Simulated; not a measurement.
Input for the program: R-CCSD(T)/aug-cc-pV(T+d)Z on PH3 (SMILES P) with ghost functions, monomers drawn apart or pushed together. Files ending in .json are basis or fitting sets from the Basis Set Exchange.

Input:
```yaml
crystal:
  periodic: [false, false, false]
  atoms:
    - {symbol: P, position_ang: [-0.40528225, 0.12697316, 2.67164170]}
    - {symbol: H, position_ang: [0.23043511, -0.59010189, 3.71408218]}
    - {symbol: H, position_ang: [-0.53276221, 1.32227609, 3.41999882]}
    - {symbol: H, position_ang: [-1.70278542, -0.34214176, 2.98799170]}
basis:
  gaussian:
    orbitals: aug-cc-pV_T+d_Z.json
    ghost_atoms:
      - {symbol: O, position_ang: [0.26315868, -0.07788423, -0.54251780]}
      - {symbol: H, position_ang: [0.12421123, 0.00005789, 0.41181916]}
      - {symbol: H, position_ang: [1.14486876, 0.27479035, -0.69841306]}
magnetization: {spin_polarized: false}
correlation: {method: ccsd_t, electrons: outside_noble_gas}
scf: {lower_state_search: off}
```

The log:

```
WARN dft: RAYON_NUM_THREADS=2 ignored (pool sized by the plan → 2); use --threads N
Functional definition: HF
these checks for a lower state are left out or cut short: stability, starts, cluster_reference, orbital_swaps, neighbouring_geometries, increment
integrals: 1.03 GiB planned
1224 factors; integrals over basis functions are off by at most 1.1e-3 eV
mean field: 0.54 GiB planned
mean field evaluation 1: about -9319.0171 eV, gradient 9.9e0 eV
mean field evaluation 2: about -9319.0172 eV, gradient 9.9e0 eV
mean field evaluation 4: about -9319.6386 eV, gradient 1.1e0 eV
mean field evaluation 8: about -9319.6473 eV, gradient 4.5e-4 eV
mean field -9319.64732270 eV, -342.4907220252 hartree, gradient 1.3e-6 eV, S^2 0.000000; 0 other end points of the search recorded, 0 dependent functions left out
5 core orbitals not correlated
reference -9319.64732270 eV, -342.4907220252 hartree; 4, 4 occupied and 207, 207 virtual orbitals, 1224 factors
second order -4.71898590 eV of doubles, -0.00000000 eV of singles
coupled cluster: 2.94 GiB planned
cycle   1  -5.26583686 eV  change   -5.5e-1 eV  update   5.7e-2
cycle   2  -5.47216249 eV  change   -2.1e-1 eV  update   2.0e-2
cycle   3  -5.48414004 eV  change   -1.2e-2 eV  update   5.6e-3
cycle   4  -5.48213532 eV  change    2.0e-3 eV  update   1.9e-3
cycle   5  -5.48155437 eV  change    5.8e-4 eV  update   5.1e-4
cycle   6  -5.48153088 eV  change    2.3e-5 eV  update   1.6e-4
cycle   7  -5.48154925 eV  change   -1.8e-5 eV  update   5.3e-5
cycle   8  -5.48155317 eV  change   -3.9e-6 eV  update   1.8e-5
cycle   9  -5.48155193 eV  change    1.2e-6 eV  update   6.8e-6
perturbative correction -0.19455519 eV, -0.0071497713 hartree
Total energy: -9325.32342981 eV, -342.6993151143 hartree
Checks for a lower state left out: stability, starts, cluster_reference, orbital_swaps, neighbouring_geometries, increment
```

Self-consistency was reached.

Cost: roughly 40 core-seconds.
